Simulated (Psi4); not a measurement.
**CH5BF− (SMILES [BH3-]CF) at CAM-B3LYP/aug-cc-pVDZ**

Aim: the energy change on altering one bond length of CH5BF− at CAM-B3LYP/aug-cc-pVDZ, from 2 runs. 

The calculation is run with Psi4 1.11.

### Step 1. The molecule

The species is CH5BF− (8 atoms), meant as a singlet with charge -1. SMILES: `[BH3-]CF`. Geometry: relaxed at GFN2-xTB.

Bond lengths: B1–C2 1.647 Å, C2–F3 1.416 Å, B1–H4 1.217 Å, B1–H5 1.217 Å, B1–H6 1.226 Å, C2–H7 1.100 Å, C2–H8 1.101 Å. Some angles: B1–C2–F3 115.9°, B1–C2–H7 112.4°, B1–C2–H8 112.5°, F3–C2–H7 103.9°, F3–C2–H8 103.9°, C2–B1–H4 110.7°, C2–B1–H5 110.6°, C2–B1–H6 105.8°, H7–C2–H8 107.3°, H4–B1–H5 110.4°.

### Step 2. Energy and gradient at CAM-B3LYP/aug-cc-pVDZ

The input, input.in:

```
memory 1600 MB

molecule geom {
  -1 1
  B     -0.551780     0.539550    -0.373100
  C      0.485140    -0.493460     0.382030
  F      1.540350    -1.002140    -0.412970
  H     -1.114370    -0.016270    -1.298200
  H      0.038640     1.528210    -0.767380
  H     -1.377000     0.863650     0.473950
  H      0.998440    -0.024140     1.234850
  H     -0.019400    -1.395390     0.760820
  units angstrom
  symmetry c1
  no_reorient
  no_com
}

set basis aug-cc-pVDZ
set reference rks
set puream true
set e_convergence 1e-09
set d_convergence 1e-08
set scf_type pk
set dft_radial_points 99
set dft_spherical_points 590

e_tot, wfn = gradient('cam-b3lyp', return_wfn=True)
print_variables()
```

Command:

```
psi4 input.in input.out -n 1
```

input.out:

```text
Psi4 1.11 release

gradient() will perform analytic gradient computation.

   => Loading Basis Set <=

    Name: AUG-CC-PVDZ
    Role: ORBITAL
    Keyword: BASIS

         ---------------------------------------------------------
                                   SCF
                              RKS Reference
                        1 Threads,   1525 MiB Core
         ---------------------------------------------------------

  ==> Geometry <==

    Molecular point group: c1
    Full point group: C1

    Geometry (in Angstrom), charge = -1, multiplicity = 1:

       Center              X                  Y                   Z               Mass
    ------------   -----------------  -----------------  -----------------  -----------------
         B           -0.551780000000     0.539550000000    -0.373100000000    11.009305360000
         C            0.485140000000    -0.493460000000     0.382030000000    12.000000000000
         F            1.540350000000    -1.002140000000    -0.412970000000    18.998403162730
         H           -1.114370000000    -0.016270000000    -1.298200000000     1.007825032230
         H            0.038640000000     1.528210000000    -0.767380000000     1.007825032230
         H           -1.377000000000     0.863650000000     0.473950000000     1.007825032230
         H            0.998440000000    -0.024140000000     1.234850000000     1.007825032230
         H           -0.019400000000    -1.395390000000     0.760820000000     1.007825032230

  Running in c1 symmetry.

  Rotational constants: A =      1.13160  B =      0.19703  C =      0.18075 [cm^-1]
  Rotational constants: A =  33924.42230  B =   5906.72856  C =   5418.82381 [MHz]
  Nuclear repulsion =   69.147873280616494

  Charge       = -1
  Multiplicity = 1
  Electrons    = 26
  Nalpha       = 13
  Nbeta        = 13

  ==> Algorithm <==

  SCF Algorithm Type is PK.
  DIIS enabled.
  MOM disabled.
  Fractional occupation disabled.
  Guess Type is SAD.
  Energy threshold   = 1.00e-09
  Density threshold  = 1.00e-08
  Integral threshold = 1.00e-12

  ==> Primary Basis <==

  Basis Set: AUG-CC-PVDZ
    Blend: AUG-CC-PVDZ
    Number of shells: 52
    Number of basis functions: 114
    Number of Cartesian functions: 120
    Spherical Harmonics?: true
    Max angular momentum: 2

  ==> DFT Potential <==

   => LibXC <=

    Version 7.1.2

   => Composite Functional: CAM-B3LYP <=

    CAM-B3LYP Hyb-GGA Exchange-Correlation Functional

    Deriv               =              1
    GGA                 =           TRUE
    Meta                =          FALSE

    Exchange Hybrid     =           TRUE
    MP2 Hybrid          =          FALSE

   => Exchange Functionals <=

    0.3500         Becke 88 [omega = 0.3300]
    0.4600   Short-range recipe for B88 functional - erf [omega = 0.3300]

   => Exact (HF) Exchange <=

    0.4600            HF,LR [omega = 0.3300]
    0.1900               HF

   => Correlation Functionals <=

    0.1900   Vosko, Wilk & Nusair (VWN5)
    0.8100   Lee, Yang & Parr

   => LibXC Density Thresholds  <==

    XC_HYB_GGA_XC_CAM_B3LYP:  1.00E-14

   => Molecular Quadrature <=

    Radial Scheme          =       TREUTLER
    Pruning Scheme         =           NONE
    Nuclear Scheme         =       TREUTLER

    Blocking Scheme        =         OCTREE
    BS radius alpha        =              1
    Pruning alpha          =              1
    Radial Points          =             99
    Spherical Points       =            590
    Total Points           =         448006
    Total Blocks           =           3173
    Max Points             =            256
    Max Functions          =            114
    Weights Tolerance      =       1.00E-15

  ==> Integral Setup <==

  Using in-core PK algorithm.
   Calculation information:
      Number of atoms:                   8
      Number of AO shells:              52
      Number of primitives:            110
      Number of atomic orbitals:       120
      Number of basis functions:       114

      Integral cutoff                 1.00e-12
      Number of threads:                 1

  Performing in-core PK
  Using 64461870 doubles for integral storage.
  We computed 949444 shell quartets total.
  Whereas there are 950131 unique shell quartets.

  Computing range-separated integrals for PK
  We computed 949444 wK shell quartets total.
  Whereas there are 950131 wK unique shell quartets.

  ==> DiskJK: Disk-Based J/K Matrices <==

    J tasked:                  Yes
    K tasked:                  Yes
    wK tasked:                 Yes
    Omega:               3.300E-01
    Memory [MiB]:             1029
    Schwarz Cutoff:          1E-12

  Cached 7.7% of DFT collocation blocks in 0.106 [GiB].

  Minimum eigenvalue in the overlap matrix is 5.4718636545E-05.
  Reciprocal condition number of the overlap matrix is 5.0118251614E-06.
    Using symmetric orthogonalization.

  ==> Pre-Iterations <==

  SCF Guess: Superposition of Atomic Densities via on-the-fly atomic UHF (no occupation information).

   -------------------------
    Irrep   Nso     Nmo
   -------------------------
     A        114     114
   -------------------------
    Total     114     114
   -------------------------

  ==> Iterations <==

                        Total Energy        Delta E     RMS |[F,P]|

   @RKS iter SAD:  -164.91795970933504   -1.64918e+02   0.00000e+00
   @RKS iter   1:  -165.48472512068295   -5.66765e-01   5.84362e-03 ADIIS/DIIS
   @RKS iter   2:  -165.51636039898958   -3.16353e-02   5.52574e-03 ADIIS/DIIS
   @RKS iter   3:  -165.76947123270034   -2.53111e-01   5.15175e-04 ADIIS/DIIS
   @RKS iter   4:  -165.77119175160837   -1.72052e-03   1.99675e-04 ADIIS/DIIS
   @RKS iter   5:  -165.77152733359515   -3.35582e-04   3.62825e-05 DIIS
   @RKS iter   6:  -165.77154202006631   -1.46865e-05   1.61404e-05 DIIS
   @RKS iter   7:  -165.77154372702086   -1.70695e-06   6.61575e-06 DIIS
   @RKS iter   8:  -165.77154405761527   -3.30594e-07   8.13206e-07 DIIS
   @RKS iter   9:  -165.77154407250927   -1.48940e-08   1.84606e-07 DIIS
   @RKS iter  10:  -165.77154407321251   -7.03238e-10   3.70413e-08 DIIS
   @RKS iter  11:  -165.77154407325179   -3.92788e-11   6.80353e-09 DIIS
  Energy and wave function converged.

  ==> Post-Iterations <==

   Electrons on quadrature grid:
      Ntotal   =   26.0000009671 ; deviation = 9.671e-07

    Orbital Energies [Eh]
    ---------------------

    Doubly Occupied:

       1A    -24.563070     2A    -10.101806     3A     -6.536693
       4A     -1.065992     5A     -0.559251     6A     -0.368486
       7A     -0.348641     8A     -0.346964     9A     -0.276654
      10A     -0.216024    11A     -0.145771    12A     -0.136748
      13A     -0.134683

    Virtual:

      14A      0.133186    15A      0.145411    16A      0.146127
      17A      0.156626    18A      0.173204    19A      0.178127
      20A      0.203840    21A      0.218511    22A      0.226057
      23A      0.259169    24A      0.278917    25A      0.278973
      26A      0.294309    27A      0.356234    28A      0.357844
      29A      0.370294    30A      0.374475    31A      0.399533
      32A      0.413284    33A      0.423439    34A      0.428322
      35A      0.463041    36A      0.463539    37A      0.489020
      38A      0.521166    39A      0.521558    40A      0.533766
      41A      0.569307    42A      0.569555    43A      0.580118
      44A      0.593613    45A      0.605310    46A      0.615236
      47A      0.632468    48A      0.644862    49A      0.659183
      50A      0.677446    51A      0.706784    52A      0.715787
      53A      0.735365    54A      0.740382    55A      0.762316
      56A      0.797526    57A      0.805284    58A      0.812998
      59A      0.815716    60A      0.845889    61A      0.864265
      62A      0.901000    63A      0.952623    64A      0.988538
      65A      0.990577    66A      1.060947    67A      1.103153
      68A      1.137200    69A      1.193078    70A      1.280754
      71A      1.282775    72A      1.316195    73A      1.365031
      74A      1.385034    75A      1.433724    76A      1.465958
      77A      1.529618    78A      1.573977    79A      1.583562
      80A      1.664826    81A      1.723404    82A      1.749925
      83A      1.786477    84A      1.818030    85A      1.853107
      86A      1.894774    87A      1.896370    88A      1.921779
      89A      1.956169    90A      2.052592    91A      2.056279
      92A      2.105870    93A      2.139962    94A      2.145405
      95A      2.202679    96A      2.257549    97A      2.292281
      98A      2.340662    99A      2.487517   100A      2.499644
     101A      2.524254   102A      2.545703   103A      2.553552
     104A      2.649228   105A      2.691397   106A      2.756351
     107A      2.831774   108A      2.926903   109A      3.445514
     110A      4.830756   111A      4.834804   112A      4.907894
     113A      4.925008   114A      4.944855

    Final Occupation by Irrep:
              A
    DOCC [    13 ]
    NA   [    13 ]
    NB   [    13 ]

  @RKS Final Energy:  -165.77154407325179

   => Energetics <=

    Nuclear Repulsion Energy =             69.1478732806164942
    One-Electron Energy =                -369.3814634674536705
    Two-Electron Energy =                 150.3742567059954638
    DFT Exchange-Correlation Energy =     -15.9122105924100499
    Empirical Dispersion Energy =           0.0000000000000000
    VV10 Nonlocal Energy =                  0.0000000000000000
    Total Energy =                       -165.7715440732517891

Computation Completed

Properties will be evaluated at   0.000000,   0.000000,   0.000000 [a0]

Properties computed using the SCF density matrix

 Multipole Moments:

 ------------------------------------------------------------------------------------
     Multipole            Electronic (a.u.)      Nuclear  (a.u.)        Total (a.u.)
 ------------------------------------------------------------------------------------

 L = 1.  Multiply by 2.5417464519 to convert [e a0] to [Debye]
 Dipole X            :        -23.5065096           23.6998112            0.1933016
 Dipole Y            :         15.2665617          -15.7342566           -0.4676948
 Dipole Z            :          6.3892591           -5.4537685            0.9354906
 Magnitude           :                                                    1.0636008

 ------------------------------------------------------------------------------------

	total time  =         54 seconds =       0.90 minutes

         ------------------------------------------------------------
                                   SCF GRAD
         ------------------------------------------------------------

  ==> Geometry <==

    Molecular point group: c1
    Full point group: C1

    Geometry (in Angstrom), charge = -1, multiplicity = 1:

       Center              X                  Y                   Z               Mass
    ------------   -----------------  -----------------  -----------------  -----------------
         B           -0.551780000000     0.539550000000    -0.373100000000    11.009305360000
         C            0.485140000000    -0.493460000000     0.382030000000    12.000000000000
         F            1.540350000000    -1.002140000000    -0.412970000000    18.998403162730
         H           -1.114370000000    -0.016270000000    -1.298200000000     1.007825032230
         H            0.038640000000     1.528210000000    -0.767380000000     1.007825032230
         H           -1.377000000000     0.863650000000     0.473950000000     1.007825032230
         H            0.998440000000    -0.024140000000     1.234850000000     1.007825032230
         H           -0.019400000000    -1.395390000000     0.760820000000     1.007825032230

  Nuclear repulsion =   69.147873280616494

  ==> Basis Set <==

  Basis Set: AUG-CC-PVDZ
    Blend: AUG-CC-PVDZ
    Number of shells: 52
    Number of basis functions: 114
    Number of Cartesian functions: 120
    Spherical Harmonics?: true
    Max angular momentum: 2

  ==> DirectJKGrad: Integral-Direct SCF Gradients <==

    Gradient:                    1
    J tasked:                  Yes
    K tasked:                  Yes
    wK tasked:                 Yes
    Omega:               3.300E-01
    Integrals threads:           1
    Schwarz Cutoff:          1E-12

  ==> DFT Potential <==

   => LibXC <=

    Version 7.1.2

   => Composite Functional: CAM-B3LYP <=

    CAM-B3LYP Hyb-GGA Exchange-Correlation Functional

    Deriv               =              1
    GGA                 =           TRUE
    Meta                =          FALSE

    Exchange Hybrid     =           TRUE
    MP2 Hybrid          =          FALSE

   => Exchange Functionals <=

    0.3500         Becke 88 [omega = 0.3300]
    0.4600   Short-range recipe for B88 functional - erf [omega = 0.3300]

   => Exact (HF) Exchange <=

    0.4600            HF,LR [omega = 0.3300]
    0.1900               HF

   => Correlation Functionals <=

    0.1900   Vosko, Wilk & Nusair (VWN5)
    0.8100   Lee, Yang & Parr

   => LibXC Density Thresholds  <==

    XC_HYB_GGA_XC_CAM_B3LYP:  1.00E-14

   => Molecular Quadrature <=

    Radial Scheme          =       TREUTLER
    Pruning Scheme         =           NONE
    Nuclear Scheme         =       TREUTLER

    Blocking Scheme        =         OCTREE
    BS radius alpha        =              1
    Pruning alpha          =              1
    Radial Points          =             99
    Spherical Points       =            590
    Total Points           =         448006
    Total Blocks           =           3173
    Max Points             =            256
    Max Functions          =            114
    Weights Tolerance      =       1.00E-15

  -Total Gradient:
     Atom            X                  Y                   Z
    ------   -----------------  -----------------  -----------------
       1       -0.011356214492     0.011014308190    -0.007205471990
       2        0.017963849355    -0.011511956759    -0.005200343176
       3       -0.014016296136     0.005674834104     0.013713720888
       4        0.004445313921     0.004248146932     0.006948863825
       5       -0.004377866606    -0.007610229705     0.002796158784
       6        0.004917221707    -0.001906730125    -0.005216898570
       7       -0.000315067822    -0.001934886713    -0.003663656420
       8        0.002753521991     0.002018086457    -0.002179274006

	total time  =         27 seconds =       0.45 minutes

  Variable Map:
  ----------------------------------------------------------------------------
  "CURRENT ENERGY"              =>    -165.771544073252
  "CURRENT REFERENCE ENERGY"    =>    -165.771544073252
  "DD SOLVATION ENERGY"         =>       0.000000000000
  "DFT FUNCTIONAL TOTAL ENERGY" =>    -165.771544073252
  "DFT TOTAL ENERGY"            =>    -165.771544073252
  "DFT VV10 ENERGY"             =>       0.000000000000
  "DFT XC ENERGY"               =>     -15.912210592410
  "GRID ELECTRONS ALPHA"        =>      13.000000483534
  "GRID ELECTRONS BETA"         =>      13.000000483534
  "GRID ELECTRONS TOTAL"        =>      26.000000967068
  "NUCLEAR REPULSION ENERGY"    =>      69.147873280616
  "ONE-ELECTRON ENERGY"         =>    -369.381463467454
  "PCM POLARIZATION ENERGY"     =>       0.000000000000
  "PE ENERGY"                   =>       0.000000000000
  "SCF ITERATION ENERGY"        =>    -165.771544073252
  "SCF ITERATIONS"              =>      11.000000000000
  "SCF TOTAL ENERGY"            =>    -165.771544073252
  "TWO-ELECTRON ENERGY"         =>     150.374256705995
  "XC GRID RADIAL POINTS"       =>      99.000000000000
  "XC GRID SPHERICAL POINTS"    =>     590.000000000000
  "XC GRID TOTAL POINTS"        =>  448006.000000000000

  Array Variable Map:
  ----------------------------------------------------------------------------
  "CURRENT DIPOLE"              =>       0.193301620124 ... 0.935490646538 1 by 3
  "CURRENT GRADIENT"            =>      -0.011356214492 ... -0.002179274006 8 by 3
  "DFT TOTAL GRADIENT"          =>      -0.011356214492 ... -0.002179274006 8 by 3
  "SCF DIPOLE"                  =>       0.193301620124 ... 0.935490646538 1 by 3
  "SCF TOTAL ENERGIES"          =>    -164.917959709335 ... -165.771544073252 1 by 12
  "SCF TOTAL GRADIENT"          =>      -0.011356214492 ... -0.002179274006 8 by 3

    Psi4 run time: 0:01:20.55
```

Run time: 83 s. Hardware: 1 thread of AMD EPYC 7R43 (Zen 3), shared host; peak memory 0.83 GiB.

(Continued in part 2 of 2.)
